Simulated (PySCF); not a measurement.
A run for PySCF: U-HF/6-31G* on CH2O (SMILES C=O), a point of a bond scan (R = 1.618 Å).

```python
from pyscf import gto, scf, dft, mp
from pyscf.data.elements import chemcore

mol = gto.M(
    atom='''
    C    -0.51670530    0.09829819    0.00047900
    O     1.07323552   -0.20417269   -0.00099493
    H    -1.26944100   -0.71409007    0.00072611
    H    -0.91855633    1.13033542    0.00130223
    ''',
    basis='6-31g*',
    cart=True,
    charge=0, spin=0, verbose=3, max_memory=1800)
mf = scf.UHF(mol)
mf.conv_tol = 1e-8
mf.max_cycle = 100
mf.init_guess_breaksym = True
mf.kernel()
if not mf.converged:
    mf = mf.newton().run(mf.mo_coeff, mf.mo_occ)
for _ in range(4):
    mo, _, stable, _ = mf.stability(return_status=True)
    if stable:
        break
    mf.kernel(mf.make_rdm1(mo, mf.mo_occ))
```

Task: What total energy does the run end on?

Result: -113.7651 hartree. Its determinant has ⟨S²⟩ = 0.93, a mixture of spin states.
